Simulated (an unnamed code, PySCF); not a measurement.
Noncovalent pair: H2S (SMILES S) (first 3 atoms) with H2S (SMILES S); geometry from B3LYP-D3(BJ)/def2-TZVP.
(charge 0, multiplicity 1):
```xyz
6

S     -0.532    -0.170    -0.047
H      0.136     0.982    -0.224
H      0.512    -0.910    -0.455
S      1.088    -0.445     3.656
H      0.434    -0.354     2.481
H      0.007    -0.923     4.293
```

```json
[
 {"level": "HF/aug-cc-pV(D+d)Z", "interaction energy (kcal/mol)": "0.28", "minus MP2/CBS(aug-cc-pV(T+d)Z, aug-cc-pV(Q+d)Z) + ΔCCSD(T)/aug-cc-pV(T+d)Z": "1.94", "cost": "-"},
 {"level": "HF/aug-cc-pV(T+d)Z", "interaction energy (kcal/mol)": "0.34", "minus MP2/CBS(aug-cc-pV(T+d)Z, aug-cc-pV(Q+d)Z) + ΔCCSD(T)/aug-cc-pV(T+d)Z": "2.00", "cost": "-"},
 {"level": "BP86/6-31G* (no counterpoise)", "interaction energy (kcal/mol)": "-1.47", "minus MP2/CBS(aug-cc-pV(T+d)Z, aug-cc-pV(Q+d)Z) + ΔCCSD(T)/aug-cc-pV(T+d)Z": "0.19", "cost": "-"},
 {"level": "revPBE/def2-TZVPPD", "interaction energy (kcal/mol)": "-0.56", "minus MP2/CBS(aug-cc-pV(T+d)Z, aug-cc-pV(Q+d)Z) + ΔCCSD(T)/aug-cc-pV(T+d)Z": "1.10", "cost": "×1"},
 {"level": "revPBE-D3(BJ)/def2-TZVPPD", "interaction energy (kcal/mol)": "-2.12", "minus MP2/CBS(aug-cc-pV(T+d)Z, aug-cc-pV(Q+d)Z) + ΔCCSD(T)/aug-cc-pV(T+d)Z": "-0.46", "cost": "×1"},
 {"level": "B3LYP/3-21G (no counterpoise)", "interaction energy (kcal/mol)": "-2.72", "minus MP2/CBS(aug-cc-pV(T+d)Z, aug-cc-pV(Q+d)Z) + ΔCCSD(T)/aug-cc-pV(T+d)Z": "-1.06", "cost": "-"},
 {"level": "PBE0/def2-TZVPPD", "interaction energy (kcal/mol)": "-1.44", "minus MP2/CBS(aug-cc-pV(T+d)Z, aug-cc-pV(Q+d)Z) + ΔCCSD(T)/aug-cc-pV(T+d)Z": "0.22", "cost": "×2"},
 {"level": "BHLYP-D3(BJ)/def2-TZVPPD", "interaction energy (kcal/mol)": "-1.79", "minus MP2/CBS(aug-cc-pV(T+d)Z, aug-cc-pV(Q+d)Z) + ΔCCSD(T)/aug-cc-pV(T+d)Z": "-0.13", "cost": "×2"},
 {"level": "BHLYP-D4/def2-TZVPPD", "interaction energy (kcal/mol)": "-1.75", "minus MP2/CBS(aug-cc-pV(T+d)Z, aug-cc-pV(Q+d)Z) + ΔCCSD(T)/aug-cc-pV(T+d)Z": "-0.09", "cost": "×2"},
 {"level": "M06-2X/def2-TZVPPD", "interaction energy (kcal/mol)": "-1.34", "minus MP2/CBS(aug-cc-pV(T+d)Z, aug-cc-pV(Q+d)Z) + ΔCCSD(T)/aug-cc-pV(T+d)Z": "0.33", "cost": "-"},
 {"level": "MP2/aug-cc-pV(Q+d)Z", "interaction energy (kcal/mol)": "-1.85", "minus MP2/CBS(aug-cc-pV(T+d)Z, aug-cc-pV(Q+d)Z) + ΔCCSD(T)/aug-cc-pV(T+d)Z": "-0.18", "cost": "×3"},
 {"level": "SCS-MP2/aug-cc-pV(T+d)Z", "interaction energy (kcal/mol)": "-1.20", "minus MP2/CBS(aug-cc-pV(T+d)Z, aug-cc-pV(Q+d)Z) + ΔCCSD(T)/aug-cc-pV(T+d)Z": "0.46", "cost": "-"},
 {"level": "CCSD/aug-cc-pV(T+d)Z", "interaction energy (kcal/mol)": "-1.16", "minus MP2/CBS(aug-cc-pV(T+d)Z, aug-cc-pV(Q+d)Z) + ΔCCSD(T)/aug-cc-pV(T+d)Z": "0.51", "cost": "-"},
 {"level": "MP2/CBS(aug-cc-pV(T+d)Z, aug-cc-pV(Q+d)Z) + ΔCCSD(T)/aug-cc-pV(T+d)Z", "interaction energy (kcal/mol)": "-1.66", "minus MP2/CBS(aug-cc-pV(T+d)Z, aug-cc-pV(Q+d)Z) + ΔCCSD(T)/aug-cc-pV(T+d)Z": "0.00", "cost": "×100"}
]
```

 The comparison column counts from a level with limits of its own.

The rows run from -2.72 (B3LYP/3-21G (no counterpoise)) to 0.34 kcal/mol (HF/aug-cc-pV(T+d)Z). The dispersion term adds -1.56 in revPBE-D3(BJ). The 3 functionals in def2-TZVPPD without D3 or D4 span 0.89, from PBE0 to revPBE.

Monomers are frozen at their geometry in the pair; levels with a basis set take the counterpoise correction. Rows marked so take none.

Correlated levels freeze the cores. CBS(a, b) extrapolates the correlation energy as X⁻³ and adds the Hartree–Fock energy of set b. Rows in 3-21G, 6-31G* carry no dispersion term and start afresh at each structure (6-31G* with six Cartesian d functions).

Programs: the unnamed code with Gaussian orbitals; PySCF for 3-21G rows, 6-31G* rows, M06-2X, the dispersion terms.

Costs are rough ratios of core time to PBE/def2-TZVPPD (about 4 s over the structures, on one shared machine); a dash marks a level with no comparable run of its own.
